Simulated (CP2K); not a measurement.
**A workflow on HNO3 (nitric acid)**

Aim: energy and forces (B3LYP/DZVP-MOLOPT-PBE0-GTH), then energy and forces, then energy and gradient, then energy and forces, then energy and forces of HNO3 (nitric acid). The setting varied is the ot preconditioner. 

The calculation is run with CP2K 2026.2.

## Step 1: The structure to begin with

HNO3: 5 atoms, total charge 0, spin state singlet. As SMILES, `O=[N+]([O-])O`. The shape is that of a GFN2-xTB optimisation. This is one conformer, not always the lowest.

Bond lengths: O1–N2 1.175 Å, N2–O3 1.185 Å, N2–O4 1.391 Å, O4–H5 0.973 Å. Angles: O1–N2–O3 130.4°, O1–N2–O4 114.4°, O3–N2–O4 115.3°, N2–O4–H5 111.0°.

## Step 2: Energy and gradient at B3LYP/DZVP-MOLOPT-PBE0-GTH (core potential, admm exchange PBEX, admm type ADMM2) (run 1)

Input file calc.inp:

```
&FORCE_EVAL
   METHOD Quickstep
   &DFT
      BASIS_SET_FILE_NAME BASIS_MOLOPT_UZH
      BASIS_SET_FILE_NAME BASIS_ADMM_UZH
      POTENTIAL_FILE_NAME POTENTIAL_UZH
      ! Quickstep
      &QS
         METHOD GPW
         EPS_DEFAULT 1.0E-10
      &END QS
      ! real-space grids
      &MGRID
         CUTOFF 400
         REL_CUTOFF 50
         NGRIDS 4
      &END MGRID
      ! isolated system
      &POISSON
         PERIODIC NONE
         POISSON_SOLVER WAVELET
      &END POISSON
      &SCF
         SCF_GUESS ATOMIC
         EPS_SCF 1.0E-06
         MAX_SCF 50
         &OT
            MINIMIZER DIIS
            PRECONDITIONER FULL_ALL
         &END OT
         &OUTER_SCF
            EPS_SCF 1.0E-06
            MAX_SCF 6
         &END OUTER_SCF
      &END SCF
      &XC
         &XC_FUNCTIONAL
            &HYB_GGA_XC_B3LYP
            &END HYB_GGA_XC_B3LYP
         &END XC_FUNCTIONAL
         &HF
            FRACTION 0.2
            &SCREENING
               EPS_SCHWARZ 1.0E-09
            &END SCREENING
            &MEMORY
               MAX_MEMORY 1050
            &END MEMORY
         &END HF
      &END XC
      &AUXILIARY_DENSITY_MATRIX_METHOD
         ADMM_TYPE ADMM2
         EXCH_CORRECTION_FUNC PBEX
      &END AUXILIARY_DENSITY_MATRIX_METHOD
      &PRINT
         &MOMENTS
            PERIODIC F
            REFERENCE COM
            MAX_MOMENT 1
         &END MOMENTS
         &MO_CUBES
            NLUMO 3
            NHOMO -1
            WRITE_CUBE F
         &END MO_CUBES
         &HIRSHFELD OFF
         &END HIRSHFELD
      &END PRINT
   &END DFT
   &SUBSYS
      ! box in angstrom
      &CELL
         ABC 9.3 9.3 9.3
         PERIODIC NONE
      &END CELL
      &COORD
         O      1.318740    -0.318760     0.748000
         N      0.260500    -0.302640     0.238440
         O     -0.568430    -1.146740     0.163380
         O     -0.063720     0.904390    -0.372480
         H     -0.947090     0.863740    -0.777330
      &END COORD
      &TOPOLOGY
         &CENTER_COORDINATES
         &END CENTER_COORDINATES
      &END TOPOLOGY
      &KIND O
         BASIS_SET ORB DZVP-MOLOPT-PBE0-GTH-q6
         BASIS_SET AUX_FIT admm-dzp-q6
         POTENTIAL GTH-PBE0-q6
      &END KIND
      &KIND N
         BASIS_SET ORB DZVP-MOLOPT-PBE0-GTH-q5
         BASIS_SET AUX_FIT admm-dzp-q5
         POTENTIAL GTH-PBE0-q5
      &END KIND
      &KIND H
         BASIS_SET ORB DZVP-MOLOPT-PBE0-GTH-q1
         BASIS_SET AUX_FIT admm-dzp-q1
         POTENTIAL GTH-PBE0-q1
      &END KIND
   &END SUBSYS
   &PRINT
      &FORCES ON
      &END FORCES
   &END PRINT
&END FORCE_EVAL
&GLOBAL
   PROJECT_NAME calc
   RUN_TYPE ENERGY_FORCE
   PRINT_LEVEL MEDIUM
&END GLOBAL
```

The run is started by

```sh
$ OMP_NUM_THREADS=1 cp2k.psmp calc.inp > calc.out
```

What it wrote, shortened:

```text
CP2K| version string:                                       CP2K version 2026.2
[...]
 GLOBAL| Method name                                                        CP2K
[...]
 GLOBAL| Run type                                                   ENERGY_FORCE
[...]
 DFT| Spin restricted Kohn-Sham (RKS) calculation                            RKS
 DFT| Multiplicity                                                             1
[...]
 DFT| Charge                                                                   0
[...]
 FUNCTIONAL| HYB_GGA_XC_B3LYP:
[...]
 QS| Method:                                                                 GPW
[...]
 QS| Density cutoff [a.u.]:                                                200.0
[...]
 QS| Relative density cutoff [a.u.]:                                        25.0
[...]
                             - Atoms:                                          5
[...]
                             - Spherical basis functions:                     57
[...]
 Number of electrons:                                                         24
[...]
     1 OT DIIS     0.15E+00    2.2     0.28684856       -55.1777983018 -5.52E+01
[...]
     9 OT DIIS     0.15E+00    1.6     0.00000094       -58.4654639201 -1.03E-09
  *** SCF run converged in     9 steps ***
[...]
  Overlap energy of the core charge distribution:               0.00000010838785
  Self energy of the core charge distribution:               -149.72480493796212
  Core Hamiltonian energy:                                     43.18465070701576
  Hartree energy:                                              61.37448571335955
  Exchange-correlation energy:                                -11.08886835577357
  Hartree-Fock Exchange energy:                                -2.21092715508644
  Total energy:                                               -58.46546392005898
[...]
                     Mulliken Population Analysis
 #  Atom  Element  Kind  Atomic population                           Net charge
       1     O        1          6.213656                             -0.213656
       2     N        2          4.511210                              0.488790
       3     O        1          6.257428                             -0.257428
       4     O        1          6.208123                             -0.208123
       5     H        3          0.809582                              0.190418
 # Total charge                             24.000000                 -0.000000
[...]
  Dipole moment [Debye]
    X= -0.1761397E+01 Y=  0.1123392E+01 Z= -0.1262325E+01  Total=      2.4409001
[...]
 HOMO - LUMO gap [eV] :    6.786489
 ENERGY| Total FORCE_EVAL ( QS ) energy [hartree]            -58.465463920139420
 FORCES| Atomic forces [hartree/bohr]
 FORCES|   Atom     x               y               z               |f|
 FORCES|      1  6.13809963E-02  3.90934639E-03  2.75901234E-02   6.74101224E-02
 FORCES|      2 -2.25382509E-02  2.20712258E-02 -1.84224256E-02   3.65307750E-02
 FORCES|      3 -4.64759811E-02 -5.51622828E-02 -8.47499617E-04   7.21360695E-02
 FORCES|      4  1.06009758E-02  4.13882610E-02 -7.24557365E-03   4.33343648E-02
 FORCES|      5 -3.48769348E-03 -1.34364911E-02  3.41609719E-03   1.42959092E-02
 FORCES| Sum    -5.19953417E-04 -1.22994076E-03  4.49072177E-03
 FORCES| Total atomic force                                       4.68504939E-03
[...]
```

Run time: 100 s. Hardware: 1 thread of AMD EPYC 9R45 (Zen 5), shared host; peak memory 0.91 GiB.

## Step 3: Energy and forces at B3LYP/DZVP-MOLOPT-PBE0-GTH (core potential, admm exchange PBEX, admm type ADMM2) (run 2)

Input file job.inp:

```
&GLOBAL
  PROJECT_NAME job
  RUN_TYPE ENERGY_FORCE
  PRINT_LEVEL MEDIUM
&END GLOBAL
&FORCE_EVAL
  METHOD Quickstep
  &DFT
    BASIS_SET_FILE_NAME BASIS_MOLOPT_UZH
    BASIS_SET_FILE_NAME BASIS_ADMM_UZH
    POTENTIAL_FILE_NAME POTENTIAL_UZH
    CHARGE 0
    MULTIPLICITY 1
    &QS
      METHOD GPW
      EPS_DEFAULT 1.0E-10
    &END QS
    &MGRID
      CUTOFF 400
      REL_CUTOFF 50
      NGRIDS 4
    &END MGRID
    &POISSON
      PERIODIC NONE
      POISSON_SOLVER WAVELET
    &END POISSON
    &SCF
      SCF_GUESS ATOMIC
      EPS_SCF 1.0E-06
      MAX_SCF 50
      &OT ON
        MINIMIZER DIIS
        PRECONDITIONER FULL_SINGLE_INVERSE
      &END OT
      &OUTER_SCF
        EPS_SCF 1.0E-06
        MAX_SCF 6
      &END OUTER_SCF
    &END SCF
    &XC
      &XC_FUNCTIONAL
        &HYB_GGA_XC_B3LYP
        &END HYB_GGA_XC_B3LYP
      &END XC_FUNCTIONAL
      &HF
        FRACTION 0.2
        &SCREENING
          EPS_SCHWARZ 1.0E-09
          SCREEN_ON_INITIAL_P F
        &END SCREENING
        &INTERACTION_POTENTIAL
          POTENTIAL_TYPE COULOMB
        &END INTERACTION_POTENTIAL
        &MEMORY
          MAX_MEMORY 1050
        &END MEMORY
      &END HF
    &END XC
    &AUXILIARY_DENSITY_MATRIX_METHOD
      ADMM_TYPE ADMM2
      EXCH_CORRECTION_FUNC PBEX
    &END AUXILIARY_DENSITY_MATRIX_METHOD
    &PRINT
      &MOMENTS
        PERIODIC F
        REFERENCE COM
        MAX_MOMENT 1
      &END MOMENTS
      &MO_CUBES
        NLUMO 3
        NHOMO -1
        WRITE_CUBE F
      &END MO_CUBES
      &HIRSHFELD OFF
      &END HIRSHFELD
    &END PRINT
  &END DFT
  &SUBSYS
    &CELL
      ABC [angstrom] 9.3 9.3 9.3
      PERIODIC NONE
    &END CELL
    &COORD
      O      1.318740    -0.318760     0.748000
      N      0.260500    -0.302640     0.238440
      O     -0.568430    -1.146740     0.163380
      O     -0.063720     0.904390    -0.372480
      H     -0.947090     0.863740    -0.777330
    &END COORD
    &TOPOLOGY
      &CENTER_COORDINATES
      &END CENTER_COORDINATES
    &END TOPOLOGY
    &KIND O
      BASIS_SET ORB DZVP-MOLOPT-PBE0-GTH-q6
      BASIS_SET AUX_FIT admm-dzp-q6
      POTENTIAL GTH-PBE0-q6
    &END KIND
    &KIND N
      BASIS_SET ORB DZVP-MOLOPT-PBE0-GTH-q5
      BASIS_SET AUX_FIT admm-dzp-q5
      POTENTIAL GTH-PBE0-q5
    &END KIND
    &KIND H
      BASIS_SET ORB DZVP-MOLOPT-PBE0-GTH-q1
      BASIS_SET AUX_FIT admm-dzp-q1
      POTENTIAL GTH-PBE0-q1
    &END KIND
  &END SUBSYS
  &PRINT
    &FORCES ON
    &END FORCES
  &END PRINT
&END FORCE_EVAL
```

The run is started by

```sh
$ OMP_NUM_THREADS=1 cp2k.psmp -i job.inp > job.out 2>&1
```

What it wrote, shortened:

```text
CP2K| version string:                                       CP2K version 2026.2
[...]
 GLOBAL| Method name                                                        CP2K
[...]
 GLOBAL| Run type                                                   ENERGY_FORCE
[...]
 DFT| Spin restricted Kohn-Sham (RKS) calculation                            RKS
 DFT| Multiplicity                                                             1
[...]
 DFT| Charge                                                                   0
[...]
 FUNCTIONAL| HYB_GGA_XC_B3LYP:
[...]
 QS| Method:                                                                 GPW
[...]
 QS| Density cutoff [a.u.]:                                                200.0
[...]
 QS| Relative density cutoff [a.u.]:                                        25.0
[...]
                             - Atoms:                                          5
[...]
                             - Spherical basis functions:                     57
[...]
 Number of electrons:                                                         24
[...]
     1 OT DIIS     0.80E-01    2.2     0.22487105       -55.1777983018 -5.52E+01
[...]
    43 OT DIIS     0.80E-01    1.6     0.00000096       -58.4654639198 -1.11E-10
  *** SCF run converged in    43 steps ***
[...]
  Overlap energy of the core charge distribution:               0.00000010838785
  Self energy of the core charge distribution:               -149.72480493796212
  Core Hamiltonian energy:                                     43.18463870969072
  Hartree energy:                                              61.37449542033972
  Exchange-correlation energy:                                -11.08886643119348
  Hartree-Fock Exchange energy:                                -2.21092678907476
  Total energy:                                               -58.46546391981209
[...]
  Dipole moment [Debye]
    X= -0.1761446E+01 Y=  0.1123412E+01 Z= -0.1262361E+01  Total=      2.4409637
[...]
 HOMO - LUMO gap [eV] :    6.786485
 ENERGY| Total FORCE_EVAL ( QS ) energy [hartree]            -58.465463919890638
[...]
```

It took 73 s on 1 thread of AMD EPYC 9R45 (Zen 5), shared host; peak memory 0.91 GiB.

Runs 3 to 4 aren't shown in full; the table further down has their settings and results.

## Step 4: Energy and forces at B3LYP/DZVP-MOLOPT-PBE0-GTH (core potential, admm exchange PBEX, admm type ADMM2) (run 5)

Input file calc.inp:

```
&global
    project_name calc
    run_type ENERGY_FORCE
    print_level MEDIUM
&end global
&force_eval
    method Quickstep
    &dft
        basis_set_file_name BASIS_MOLOPT_UZH
        basis_set_file_name BASIS_ADMM_UZH
        potential_file_name POTENTIAL_UZH
        charge 0
        multiplicity 1
        &qs
            method GPW
            eps_default 1.0E-10
        &end qs
        # plane-wave cutoff in Ry
        &mgrid
            cutoff 400
            rel_cutoff 50
            ngrids 4
        &end mgrid
        # isolated system
        &poisson
            periodic NONE
            poisson_solver WAVELET
        &end poisson
        &scf
            scf_guess ATOMIC
            eps_scf 1.0E-06
            max_scf 50
            &ot ON
                minimizer DIIS
                preconditioner NONE
            &end ot
            &outer_scf
                eps_scf 1.0E-06
                max_scf 6
            &end outer_scf
        &end scf
        &xc
            &xc_functional
                &hyb_gga_xc_b3lyp
                &end hyb_gga_xc_b3lyp
            &end xc_functional
            # exact exchange
            &hf
                fraction 0.2
                &screening
                    eps_schwarz 1.0E-09
                    screen_on_initial_p F
                &end screening
                &interaction_potential
                    potential_type COULOMB
                &end interaction_potential
                &memory
                    max_memory 1050
                &end memory
            &end hf
        &end xc
        &auxiliary_density_matrix_method
            admm_type ADMM2
            exch_correction_func PBEX
        &end auxiliary_density_matrix_method
        # extra output
        &print
            &moments
                periodic F
                reference COM
                max_moment 1
            &end moments
            &mo_cubes
                nlumo 3
                nhomo -1
                write_cube F
            &end mo_cubes
            &hirshfeld OFF
            &end hirshfeld
        &end print
    &end dft
    &subsys
        &cell
            abc [angstrom] 9.3 9.3 9.3
            periodic NONE
        &end cell
        &coord
            O      1.318740    -0.318760     0.748000
            N      0.260500    -0.302640     0.238440
            O     -0.568430    -1.146740     0.163380
            O     -0.063720     0.904390    -0.372480
            H     -0.947090     0.863740    -0.777330
        &end coord
        &topology
            &center_coordinates
            &end center_coordinates
        &end topology
        &kind O
            basis_set ORB DZVP-MOLOPT-PBE0-GTH-q6
            basis_set AUX_FIT admm-dzp-q6
            potential GTH-PBE0-q6
        &end kind
        &kind N
            basis_set ORB DZVP-MOLOPT-PBE0-GTH-q5
            basis_set AUX_FIT admm-dzp-q5
            potential GTH-PBE0-q5
        &end kind
        &kind H
            basis_set ORB DZVP-MOLOPT-PBE0-GTH-q1
            basis_set AUX_FIT admm-dzp-q1
            potential GTH-PBE0-q1
        &end kind
    &end subsys
    # extra output
    &print
        &forces ON
        &end forces
    &end print
&end force_eval
```

The run is started by

```sh
$ OMP_NUM_THREADS=1 cp2k.psmp -i calc.inp > calc.out 2>&1
```

What it wrote, shortened:

```text
CP2K| version string:                                       CP2K version 2026.2
[...]
 GLOBAL| Method name                                                        CP2K
[...]
 GLOBAL| Run type                                                   ENERGY_FORCE
[...]
 DFT| Spin restricted Kohn-Sham (RKS) calculation                            RKS
 DFT| Multiplicity                                                             1
[...]
 DFT| Charge                                                                   0
[...]
 FUNCTIONAL| HYB_GGA_XC_B3LYP:
[...]
 QS| Method:                                                                 GPW
[...]
 QS| Density cutoff [a.u.]:                                                200.0
[...]
 QS| Relative density cutoff [a.u.]:                                        25.0
[...]
                             - Atoms:                                          5
[...]
                             - Spherical basis functions:                     57
[...]
 Number of electrons:                                                         24
[...]
     1 OT DIIS     0.15E+00    2.2     0.17087342       -55.1777983018 -5.52E+01
[...]
    29 OT DIIS     0.15E+00    1.6     0.00000095       -58.4654639164 -8.58E-10
  *** SCF run converged in    29 steps ***
[...]
  Overlap energy of the core charge distribution:               0.00000010838785
  Self energy of the core charge distribution:               -149.72480493796212
  Core Hamiltonian energy:                                     43.18463056829479
  Hartree energy:                                              61.37450158434196
  Exchange-correlation energy:                                -11.08886501234748
  Hartree-Fock Exchange energy:                                -2.21092622708981
  Total energy:                                               -58.46546391637482
[...]
  Dipole moment [Debye]
    X= -0.1761437E+01 Y=  0.1123332E+01 Z= -0.1262330E+01  Total=      2.4409043
[...]
 HOMO - LUMO gap [eV] :    6.786485
 ENERGY| Total FORCE_EVAL ( QS ) energy [hartree]            -58.465463916751702
[...]
```

Run time: 3.5 min. Hardware: 1 thread of AMD EPYC 9R45 (Zen 5), shared host; peak memory 0.91 GiB.

## Step 5: The series

```tsv
run	ot preconditioner	energy (Eh)	dipole moment (D)	HOMO energy (eV)	LUMO energy (eV)	wall time
1	FULL_ALL	-58.465464	2.44	-9.05	-2.26	100 s
2	FULL_SINGLE_INVERSE	-58.465464	2.44	-9.05	-2.26	73 s
3	FULL_KINETIC	-58.465464	2.44	-9.05	-2.26	96 s
4	FULL_S_INVERSE	-58.465464	2.44	-9.05	-2.26	2.2 min
5	NONE	-58.465464	2.44	-9.05	-2.26	3.5 min
```

## Step 6: Outcome

```
                                                   quantity         value
            run 5, B3LYP/DZVP-MOLOPT-PBE0-GTH: total energy  -58.46546 Eh
           run 5, B3LYP/DZVP-MOLOPT-PBE0-GTH: dipole moment        2.44 D
             run 5, B3LYP/DZVP-MOLOPT-PBE0-GTH: HOMO energy      -9.05 eV
             run 5, B3LYP/DZVP-MOLOPT-PBE0-GTH: LUMO energy      -2.26 eV
           run 5, B3LYP/DZVP-MOLOPT-PBE0-GTH: HOMO–LUMO gap       6.79 eV
run 5, B3LYP/DZVP-MOLOPT-PBE0-GTH: largest force on an atom    3.709 eV/Å
```

What this shows: Of the runs within 0.1 mEh of the first, run 2 is fastest: 73 s against 100 s. The lowest energy is that of run 1; the highest lies 0.000 eV above it. All runs together took 10 min, the longest 3.5 min.
